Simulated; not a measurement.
# BH2F (SMILES [H]B([H])F): levels of theory compared

Aim: a comparison of 6 runs (HF/STO-3G, HSE06/STO-3G, UB3LYP/STO-3G, UPBE/STO-3G, UMP2/STO-3G, UCCSD(T)/STO-3G) of BH2F. 

The results are computed with an electronic-structure code.

56 further runs of the same task are left out: 2 that didn't finish, 54 set aside as unsound or not needed.

**1. The molecule**

BH2F has 4 atoms, charge 0, and is taken as a singlet. As SMILES, `[H]B([H])F`. The F4–B1 distance was set to 1.632 Å, away from the relaxed value.

Bond lengths: B1–F4 1.632 Å, B1–H2 1.171 Å, B1–H3 1.171 Å. Angles: H2–B1–F4 117.3°, H3–B1–F4 117.3°, H2–B1–H3 125.4°.

**2. A single-point energy at HF/STO-3G (run 1)**

Input file molecule.yaml:

```yaml
crystal:
  periodic: [false, false, false]
  atoms:
    - {symbol: B, position_ang: [0.200046, 0.327888, -0.000058]}
    - {symbol: H, position_ang: [1.368476, 0.244718, 0.014972]}
    - {symbol: H, position_ang: [-0.408214, 1.328868, -0.020108]}
    - {symbol: F, position_ang: [-0.650140, -1.065400, 0.003230]}
basis:
  gaussian: {orbitals: STO-3G}
hamiltonian: {xc: hf}
accuracy: high
```

The run is started by

```
dft run molecule.yaml --threads 1 --pin off --max-ram 2610MiB --events-out events.jsonl --progress --plain --runs-dir runs
```

Log:

```text
Warning: RAYON_NUM_THREADS=1 ignored (pool sized by the plan → 1); use --threads N
Functional definition: HF
  name "HF"
  exchange = exact_x
  correlation = 0
186 factors; integrals over basis functions are off by at most 3.4e-8 eV
mean field evaluation 1: about -3358.3005 eV, gradient 2.4e1 eV
mean field evaluation 2: about -3358.3202 eV, gradient 2.4e1 eV
mean field evaluation 4: about -3361.3398 eV, gradient 2.2e0 eV
mean field evaluation 8: about -3361.3790 eV, gradient 5.0e-5 eV
mean field -3361.37903081 eV, -123.5284009578 hartree, gradient 8.7e-8 eV, S^2 0.000000; 0 other end points of the search recorded, 0 dependent functions left out
reference -3361.37903081 eV, -123.5284009578 hartree; 8, 8 occupied and 4, 4 virtual orbitals, 186 factors
Total energy: -3361.37903081 eV, -123.5284009578 hartree
```

Run time: 0.06 s. Hardware: 1 thread of Intel Xeon Platinum 8488C (Sapphire Rapids), shared host.

**3. The energy at HSE06/STO-3G (run 2)**

Input file job.yaml:

```yaml
crystal:
  periodic: [false, false, false]
  atoms:
    - {symbol: B, position_ang: [0.200046, 0.327888, -0.000058]}
    - {symbol: H, position_ang: [1.368476, 0.244718, 0.014972]}
    - {symbol: H, position_ang: [-0.408214, 1.328868, -0.020108]}
    - {symbol: F, position_ang: [-0.650140, -1.065400, 0.003230]}
basis:
  gaussian: {orbitals: STO-3G}
hamiltonian: {xc: {name: HSE06}}
accuracy: high
```

The run is started by

```
dft run job.yaml --threads 1 --pin off --max-ram 2610MiB --events-out events.jsonl --progress --plain --runs-dir runs
```

Log:

```text
Warning: RAYON_NUM_THREADS=1 ignored (pool sized by the plan → 1); use --threads N
Functional definition: HSE06
  name "HSE06"
  parameter a = 0.25
  parameter omega = 0.11/bohr
  exchange = pbe_x - a*pbe_x_sr(omega) + a*exact_x_sr(omega)
  correlation = pbe_c
186 factors; integrals over basis functions are off by at most 3.4e-8 eV
44 factors; integrals over basis functions are off by at most 6.7e-10 eV
mean field evaluation 1: about -3372.5832 eV, gradient 1.5e1 eV
mean field evaluation 2: about -3363.8452 eV, gradient 6.0e1 eV
mean field evaluation 4: about -3373.5085 eV, gradient 4.8e-1 eV
mean field evaluation 8: about -3373.4625 eV, gradient 1.6e-2 eV
mean field evaluation 16: about -3373.4625 eV, gradient 7.6e-9 eV
mean field -3373.46252511 eV, -123.9724611828 hartree, gradient 8.1e-9 eV, S^2 0.000000; 0 other end points of the search recorded, 0 dependent functions left out
reference -3373.46252648 eV, -123.9724612330 hartree; 8, 8 occupied and 4, 4 virtual orbitals, 186 factors
Total energy: -3373.46252648 eV, -123.9724612330 hartree
```

Run time: 0.46 s. Hardware: 1 thread of Intel Xeon Platinum 8488C (Sapphire Rapids), shared host.

Runs 3 to 4 aren't shown in full; the table further down has their settings and results.

**4. The energy at UMP2/STO-3G (run 5)**

Changes to molecule.yaml since step 2:

```diff
@@ -8,4 +8,10 @@
 basis:
-  gaussian: {orbitals: STO-3G}
-hamiltonian: {xc: hf}
+  gaussian:
+    orbitals: STO-3G
+magnetization:
+  spin_polarized: true
+  initial_magnetization: 0
+correlation:
+  method: mp2
+  frozen_orbitals: {B: 1, F: 1, H: 0}
 accuracy: high
```

The run is started by

```
dft run molecule.yaml --threads 1 --pin off --max-ram 2610MiB --events-out events.jsonl --progress --plain --runs-dir runs
```

Log:

```text
Warning: RAYON_NUM_THREADS=1 ignored (pool sized by the plan → 1); use --threads N
Functional definition: HF
  name "HF"
  exchange = exact_x
  correlation = 0
186 factors; integrals over basis functions are off by at most 3.4e-8 eV
mean field evaluation 1: about -3358.3005 eV, gradient 1.7e1 eV
mean field evaluation 2: about -3358.3202 eV, gradient 1.7e1 eV
mean field evaluation 4: about -3361.3398 eV, gradient 1.5e0 eV
mean field evaluation 8: about -3361.3790 eV, gradient 3.9e-5 eV
mean field -3361.37903081 eV, -123.5284009578 hartree, gradient 5.7e-8 eV, S^2 0.000000; 0 other end points of the search recorded, 0 dependent functions left out
2 core orbitals not correlated: weight in the atoms' cores, before any rotation towards them, 1.000 or more for the frozen orbitals, at most 0.000 for the correlated occupied ones
reference -3361.37903081 eV, -123.5284009578 hartree; 6, 6 occupied and 4, 4 virtual orbitals, 186 factors
second order -1.73881269 eV of doubles, -0.00000000 eV of singles
Total energy: -3363.11784350 eV, -123.5923011457 hartree
```

Wall time 0.06 s (1 thread of Intel Xeon Platinum 8488C (Sapphire Rapids), shared host).

**5. The energy at UCCSD(T)/STO-3G (run 6)**

Input file input.yaml:

```yaml
basis:
  gaussian:
    orbitals: STO-3G
crystal:
  periodic: [false, false, false]
  atoms:
    - {symbol: B, position_ang: [0.200046, 0.327888, -0.000058]}
    - {symbol: H, position_ang: [1.368476, 0.244718, 0.014972]}
    - {symbol: H, position_ang: [-0.408214, 1.328868, -0.020108]}
    - {symbol: F, position_ang: [-0.650140, -1.065400, 0.003230]}
magnetization:
  spin_polarized: true
correlation:
  method: ccsd_t
  frozen_orbitals: {B: 1, F: 1, H: 0}
accuracy: high
scf:
  omitted_lower_state_checks: [cluster_reference, increment]
```

The run is started by

```
dft run input.yaml --threads 1 --pin off --max-ram 2610MiB --events-out events.jsonl --progress --plain --runs-dir runs
```

Log:

```text
Warning: RAYON_NUM_THREADS=1 ignored (pool sized by the plan → 1); use --threads N
[... 11 lines left out ...]
2 core orbitals not correlated: weight in the atoms' cores, before any rotation towards them, 1.000 or more for the frozen orbitals, at most 0.000 for the correlated occupied ones
[... 23 lines left out ...]
Total energy: -3363.88833275 eV, -123.6206161031 hartree
Checks for a lower state left out: cluster_reference, increment
```

It took 0.12 s on 1 thread of Intel Xeon Platinum 8488C (Sapphire Rapids), shared host.

**6. The series**

| run | level | frozen core orbitals | energy (Eh) | wall time |
| --- | --- | --- | --- | --- |
| 1 | HF/STO-3G | – | -123.528401 | 0.06 s |
| 2 | HSE06/STO-3G | – | -123.972461 | 0.46 s |
| 3 | UB3LYP/STO-3G | – | -124.099980 | 0.62 s |
| 4 | UPBE/STO-3G | – | -123.959641 | 0.58 s |
| 5 | UMP2/STO-3G | 2 | -123.592301 | 0.06 s |
| 6 | UCCSD(T)/STO-3G | 2 | -123.620616 | 0.12 s |

**7. Outcome**

| quantity | value |
| --- | --- |
| run 6: total energy | -123.62062 Eh |
| run 6: correlation energy (2 core orbitals frozen) | -92.2 mEh |
| run 6: (T) correction | -5.26 mEh |
| run 6: T1 diagnostic | 0.032 |

**Reading.** Below the HF energy at the same shape and in the same basis (STO-3G): UMP2 -63.9 mEh; UCCSD(T) -92.2 mEh. Totals of different functionals can't be ranked against each other. In runs 1, 2, 3, 4, 5, 6 the basis is minimal, so the values are rough. All runs together took 1.9 s, the longest 0.62 s.
